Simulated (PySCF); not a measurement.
# C2H2ClF (fluorochloroethylene): levels of theory compared

We compute a comparison of 5 runs (HF/STO-3G, HF/3-21G, HF/def2-SVP, HF/6-31+G*, PBE0/6-311G**) of C2H2ClF (fluorochloroethylene). 

The calculation is run with PySCF 2.14.0.

## 1. The system as given

C2H2ClF has 6 atoms, charge 0, and is taken as a singlet. SMILES: `C=C(F)Cl`. The coordinates come from a PBE0-D4/def2-TZVP relaxation.

Bond lengths: C1–C2 1.318 Å, C2–F3 1.324 Å, C2–Cl4 1.709 Å, C1–H5 1.081 Å, C1–H6 1.079 Å. Angles: C1–C2–F3 122.7°, C1–C2–Cl4 125.5°, F3–C2–Cl4 111.8°, C2–C1–H5 119.5°, C2–C1–H6 120.5°, H5–C1–H6 120.1°.

## 2. Energy and forces at HF/STO-3G (run 1)

File calc.py:

```python
from pyscf import gto

mol = gto.M(
    atom='''
C     -0.311700     0.672400     0.122900
C      0.305000    -0.469200    -0.106800
F      1.613300    -0.550900    -0.295000
Cl    -0.446400    -2.001200    -0.200600
H      0.261700     1.588400     0.162100
H     -1.379800     0.696600     0.271100
''',
    max_memory=1860,
    basis='sto-3g',
    verbose=4,
    spin=0,
)

mf = mol.RHF()
mf.conv_tol = 1e-10
mf.kernel()
if not mf.converged:
    mf = mf.newton().run(mf.mo_coeff, mf.mo_occ)

e_final = mf.e_tot
print('E = %.10f Eh' % e_final)
grad = mf.nuc_grad_method().kernel()
mf.analyze()
```

On the command line:

```console
OMP_NUM_THREADS=1 python calc.py
```

What it wrote:

```text
PySCF version 2.14.0

[... 75 lines left out ...]
Total Energy =                        -628.533022038650643
[... 2 lines left out ...]
Two-electron Energy =                  389.808335428507803
[... 4 lines left out ...]
MO #1   energy= -103.736078303051  occ= 2
[... 2 lines left out ...]
MO #4   energy= -11.0544437642689  occ= 2
[... 2 lines left out ...]
MO #7   energy= -7.85469998198964  occ= 2
[... 2 lines left out ...]
MO #10  energy= -1.10577699246022  occ= 2
[... 2 lines left out ...]
MO #13  energy= -0.640794456718103 occ= 2
[... 2 lines left out ...]
MO #16  energy= -0.531252446139569 occ= 2
[... 2 lines left out ...]
MO #19  energy= -0.420213698115765 occ= 2
[... 2 lines left out ...]
MO #22  energy= 0.377149242021525  occ= 0
MO #23  energy= 0.555611727675734  occ= 0
MO #24  energy= 0.662662465588409  occ= 0
MO #25  energy= 0.864216549193804  occ= 0
MO #26  energy= 0.951133532544232  occ= 0
 ** Mulliken pop on meta-lowdin orthogonal AOs  **
 ** Mulliken pop  **
pop of  0 C 1s            1.99982
pop of  0 C 2s            1.02214
pop of  0 C 2px           1.03668
pop of  0 C 2py           1.01013
pop of  0 C 2pz           1.05995
pop of  1 C 1s            1.99988
pop of  1 C 2s            1.05319
pop of  1 C 2px           0.81672
pop of  1 C 2py           0.93071
pop of  1 C 2pz           1.05665
pop of  2 F 1s            1.99996
pop of  2 F 2s            1.87154
pop of  2 F 2px           1.32843
pop of  2 F 2py           1.95290
pop of  2 F 2pz           1.90922
pop of  3 Cl 1s           2.00000
pop of  3 Cl 2s           1.99992
pop of  3 Cl 3s           1.90158
pop of  3 Cl 2px          1.99992
pop of  3 Cl 2py          1.99972
pop of  3 Cl 2pz          1.99998
pop of  3 Cl 3px          1.83998
pop of  3 Cl 3py          1.38260
pop of  3 Cl 3pz          1.95514
pop of  4 H 1s            0.93654
pop of  5 H 1s            0.93668
 ** Mulliken atomic charges  **
charge of    0C =     -0.12872
charge of    1C =      0.14284
charge of    2F =     -0.06205
charge of    3Cl =     -0.07885
charge of    4H =      0.06346
charge of    5H =      0.06332
Dipole moment(X, Y, Z, Debye): -0.09653,  1.65005,  0.22409
```

It took 2.2 s on 1 thread of Intel Xeon at 2.70GHz, shared host; peak memory 0.12 GiB.

## 3. Energy and gradient at HF/3-21G (run 2)

File calc.py:

```python
from pyscf import gto

mol = gto.Mole()
mol.atom = '''
C     -0.589028     1.270652     0.232247
C      0.576366    -0.886659    -0.201823
F      3.048695    -1.041050    -0.557469
Cl    -0.843574    -3.781720    -0.379079
H      0.494541     3.001641     0.306325
H     -2.607444     1.316383     0.512305
'''
mol.verbose = 4
mol.max_memory = 1860
mol.unit = 'bohr'
mol.basis = '3-21g'
mol.build()

mf = mol.RHF()
mf.conv_tol = 1e-10
mf.kernel()
if not mf.converged:
    mf = mf.newton().run(mf.mo_coeff, mf.mo_occ)

e_tot = mf.e_tot
print(f'total energy: {e_tot:.8f} hartree')
grad = mf.nuc_grad_method().kernel()
dip = mf.dip_moment()
pop, q = mf.mulliken_pop()
```

On the command line:

```console
OMP_NUM_THREADS=1 python calc.py
```

What it wrote:

```text
PySCF version 2.14.0

[... 62 lines left out ...]
converged SCF energy = -632.61958825399
total energy: -632.61958825 hartree
[... 12 lines left out ...]
Dipole moment(X, Y, Z, Debye): -1.10666,  1.59424,  0.35418
[... 12 lines left out ...]
pop of  1 C 3s            0.81639
pop of  1 C 2px           0.45325
pop of  1 C 2py           0.57439
pop of  1 C 2pz           0.48578
pop of  1 C 3px           0.14386
pop of  1 C 3py           0.43187
pop of  1 C 3pz           0.57404
pop of  2 F 1s            1.98547
pop of  2 F 2s            0.44678
pop of  2 F 3s            1.56799
pop of  2 F 2px           0.65975
pop of  2 F 2py           0.90576
pop of  2 F 2pz           0.89344
pop of  2 F 3px           0.87290
pop of  2 F 3py           1.01189
pop of  2 F 3pz           1.02247
pop of  3 Cl 1s           1.99869
pop of  3 Cl 2s           1.96110
pop of  3 Cl 3s           1.14448
pop of  3 Cl 4s           0.80784
pop of  3 Cl 2px          1.97035
pop of  3 Cl 2py          1.96343
pop of  3 Cl 2pz          1.97201
pop of  3 Cl 3px          1.06823
pop of  3 Cl 3py          0.86941
pop of  3 Cl 3pz          1.10738
pop of  3 Cl 4px          0.72441
pop of  3 Cl 4py          0.36567
pop of  3 Cl 4pz          0.86403
pop of  4 H 1s            0.46012
pop of  4 H 2s            0.27033
pop of  5 H 1s            0.46416
pop of  5 H 2s            0.27903
 ** Mulliken atomic charges  **
charge of    0C =     -0.47005
charge of    1C =      0.12718
charge of    2F =     -0.36646
charge of    3Cl =      0.18297
charge of    4H =      0.26955
charge of    5H =      0.25681
```

Wall time 2.4 s (1 thread of Intel Xeon at 2.70GHz, shared host); peak memory 0.12 GiB.

Runs 3 to 4 aren't shown in full; the table further down has their settings and results.

## 4. Energy and gradient at PBE0/6-311G(d,p) (run 5)

File input.py:

```python
from pyscf import gto, dft

system = gto.M(
    atom=[
    ('C', (-0.311700, 0.672400, 0.122900)),
    ('C', (0.305000, -0.469200, -0.106800)),
    ('F', (1.613300, -0.550900, -0.295000)),
    ('Cl', (-0.446400, -2.001200, -0.200600)),
    ('H', (0.261700, 1.588400, 0.162100)),
    ('H', (-1.379800, 0.696600, 0.271100)),
],
    basis='6-311g**',
    max_memory=1860,
    charge=0,
    verbose=4,
)

mf = dft.RKS(system, xc='pbe0')
mf.conv_tol = 1e-10
mf.grids.level = 5
mf.kernel()
if not mf.converged:
    mf = mf.newton().run(mf.mo_coeff, mf.mo_occ)

e_final = mf.e_tot
print(f'total energy: {e_final:.8f} hartree')
grad = mf.nuc_grad_method().kernel()
mf.analyze()
```

On the command line:

```console
OMP_NUM_THREADS=1 python input.py
```

What it wrote:

```text
PySCF version 2.14.0

[... 75 lines left out ...]
converged SCF energy = -637.138836391239
[... 24 lines left out ...]
MO #2   energy= -24.8001750759948  occ= 2
[... 8 lines left out ...]
MO #11  energy= -0.796855769729603 occ= 2
[... 8 lines left out ...]
MO #20  energy= -0.281815787852905 occ= 2
[... 8 lines left out ...]
MO #29  energy= 0.317829280353609  occ= 0
[... 8 lines left out ...]
MO #38  energy= 0.668247919312154  occ= 0
[... 8 lines left out ...]
MO #47  energy= 1.04932403812342   occ= 0
[... 8 lines left out ...]
MO #56  energy= 1.64834448475627   occ= 0
[... 8 lines left out ...]
MO #65  energy= 2.1866552761753    occ= 0
[... 8 lines left out ...]
MO #74  energy= 3.24934165696421   occ= 0
[... 8 lines left out ...]
MO #83  energy= 6.22755377068422   occ= 0
[... 8 lines left out ...]
MO #92  energy= 215.786699250926   occ= 0
[... 62 lines left out ...]
pop of  3 Cl 2px          1.99995
pop of  3 Cl 2py          1.99993
pop of  3 Cl 2pz          1.99995
pop of  3 Cl 3px          1.81867
pop of  3 Cl 3py          1.38175
pop of  3 Cl 3pz          1.92224
pop of  3 Cl 4px          0.00431
pop of  3 Cl 4py          0.00744
pop of  3 Cl 4pz          0.00202
pop of  3 Cl 5px          0.00013
pop of  3 Cl 5py          0.00036
pop of  3 Cl 5pz          0.00005
pop of  3 Cl 6px          0.00013
pop of  3 Cl 6py          0.00012
pop of  3 Cl 6pz          0.00005
pop of  3 Cl 3dxy         0.00463
pop of  3 Cl 3dyz         0.00267
pop of  3 Cl 3dz^2        0.00197
pop of  3 Cl 3dxz         0.00052
pop of  3 Cl 3dx2-y2      0.00363
pop of  4 H 1s            0.83746
pop of  4 H 2s            0.00862
pop of  4 H 3s            0.00286
pop of  4 H 2px           0.00035
pop of  4 H 2py           0.00072
pop of  4 H 2pz           0.00036
pop of  5 H 1s            0.83877
pop of  5 H 2s            0.00789
pop of  5 H 3s            0.00280
pop of  5 H 2px           0.00097
pop of  5 H 2py           0.00008
pop of  5 H 2pz           0.00037
 ** Mulliken atomic charges  **
charge of    0C =     -0.32686
charge of    1C =      0.27224
charge of    2F =     -0.23213
charge of    3Cl =     -0.01199
charge of    4H =      0.14963
charge of    5H =      0.14911
Dipole moment(X, Y, Z, Debye): -0.80614,  1.07408,  0.24683
```

It took 37 s on 1 thread of Intel Xeon at 2.70GHz, shared host; peak memory 0.9 GiB.

## 5. All runs side by side

```tsv
run	level	integration grid	energy (Eh)	dipole moment (D)	HOMO energy (eV)	LUMO energy (eV)	wall time
1	HF/STO-3G	–	-628.533022	1.67	-8.73	7.73	2.2 s
2	HF/3-21G	–	-632.619588	1.97	-10.52	4.35	2.4 s
3	HF/def2-SVP	–	-635.513680	1.53	-10.38	4.24	5.1 s
4	HF/6-31+G* (spherical functions)	–	-635.784105	1.65	-10.42	2.08	11 s
5	PBE0/6-311G**	5	-637.138836	1.37	-7.67	0.05	37 s
```

## 6. What came out

| quantity | value |
| --- | --- |
| run 5: total energy | -637.13884 Eh |
| run 5: dipole moment | 1.37 D |
| run 5: HOMO energy | -7.67 eV |
| run 5: LUMO energy | 0.05 eV |
| run 5: HOMO–LUMO gap | 7.72 eV |
| run 5: largest force on an atom | 0.291 eV/Å |

**Reading.** The dipole moment (its size) runs from 1.37 D (PBE0/6-311G**) to 1.97 D (HF/3-21G). The two ends differ in method and basis. The HOMO–LUMO gap runs from 7.72 eV (PBE0/6-311G**) to 16.46 eV (HF/STO-3G). In run 1 the basis is minimal, so the values are rough. All runs together took 58 s, the longest 37 s.
